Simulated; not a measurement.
**1T (CdI2-type) PtS₂: smallest direct gap on the k points sampled by level of theory**

No measured value is used here.

| level (code) | value (eV) | cell (Å³/atom) |
|---|---|---|
| LDA+SOC | 0.80 | 18.26 |
| PBEsol+SOC | 0.84 | 18.26 |
| r²SCAN+SOC | 1.43 | 20.44 |
| HSE06+SOC | (withheld) | 18.26 |
| r²SCANh | 1.60 | 18.26 |
| Hartree–Fock | 7.77 | 18.26 |

Question: One entry is withheld; supply it.

Answer: 
- HSE06+SOC, value (eV): 1.73

Computed values are for a static lattice. Levels without +SOC have no spin–orbit coupling; where heavier elements are present it shifts gaps, mostly down, and can invert bands. r²SCAN+SOC: the cell comes from a level without a dispersion term, which matters for the spacing of layers, chains or molecules. r²SCAN+SOC is at the level's own relaxed cell, all other levels at the measured cell (atoms relaxed with PBEsol). Cutoffs and k meshes differ between the levels. The program's density-functional and Hartree–Fock values are scalar-relativistic unless marked +SOC, with PAW data made under PBE.
